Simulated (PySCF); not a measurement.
CH5Si (SMILES C[SiH2-]), charge -1, singlet, at the geometry of the source list (in this run its highest filled SCF level lies above zero, so its values depend strongly on the basis, on diffuse functions most of all). Base run: CCSD(T)/def2-SV(P) (PySCF).

The PySCF input:
```python
from pyscf import gto, scf, cc

mol = gto.Mole()
mol.atom = '''
    C     0.00000000    0.19874800   -0.78725300
    Si    0.00000000    0.19874800    1.09291600
    H     0.00000000   -0.82101400   -1.17915000
    H    -0.88314000    0.70862900   -1.17915000
    H     0.88314000    0.70862900   -1.17915000
    H    -1.20484400   -0.49686900    1.61589500
    H     1.20484400   -0.49686900    1.61589500
'''
mol.basis = 'def2-sv(p)'
mol.charge = -1
mol.verbose = 5
mol.build()

mf = scf.RHF(mol)
mf.kernel()

mycc = cc.CCSD(mf)
mycc.kernel()
et = mycc.ccsd_t()
print('E(CCSD(T)) = %.10f' % (mycc.e_tot + et))
mf.analyze()
```

Each row names what was changed in the base input (with any setting that the change needs).

```
change                                ΔE vs base (kcal/mol)  MP2 correlation (Eh)  CC correlation without the perturbative part (Eh)  basis functions
------------------------------------  ---------------------  --------------------  -------------------------------------------------  ---------------
base                                                  0.000              -0.22951                                           -0.26603               42
cc.direct = True                                      0.000              -0.22951                                           -0.26603               42
density fitting = JK and correlation                 -0.053              -0.22947                                           -0.26610               42
cc.diis_space = 10                                    0.000              -0.22951                                           -0.26603               42
method = ccsd                                          4.21              -0.22951                                           -0.26603               42
frozen = 6                                             6.38              -0.21892                                           -0.25617               42
cc.diis_space = 3                                     0.000              -0.22951                                           -0.26603               42
cart = on                                            -12.34              -0.23951                                           -0.27635               44
frozen = 5                                             5.69              -0.22007                                           -0.25724               42
method = mp2                                          27.13              -0.22951                                                  -               42
```
